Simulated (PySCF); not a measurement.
Two spin states of each of ethylene, AlCl and BF. Gas-phase values, no solvent. Strings in code marks are SMILES.

Quantity: adiabatic spin-state energy, in eV. Level 4 is given for ethylene and BF only.

Level 1: BP86/6-31G* // B3LYP-D3(BJ)/def2-TZVP (PySCF)
Level 2: PBE/6-31G* // B3LYP-D3(BJ)/def2-TZVP (PySCF)
Level 3: frozen-core MP2/6-31G* // B3LYP-D3(BJ)/def2-TZVP (PySCF)
Level 4: HF/STO-3G // B3LYP-D3(BJ)/def2-TZVP (PySCF)

```json
[
 {"species": "`C=C`: multiplicity 3 minus multiplicity 1", "level 1": "2.79", "level 2": "2.78", "level 3": "2.94", "level 4": "1.59"},
 {"species": "`[Al][Cl]`: multiplicity 3 minus multiplicity 1", "level 1": "2.93", "level 2": "2.89", "level 3": "2.75"},
 {"species": "`[B]F`: multiplicity 3 minus multiplicity 1", "level 1": "3.36", "level 2": "3.31", "level 3": "3.29", "level 4": "2.41"}
]
```
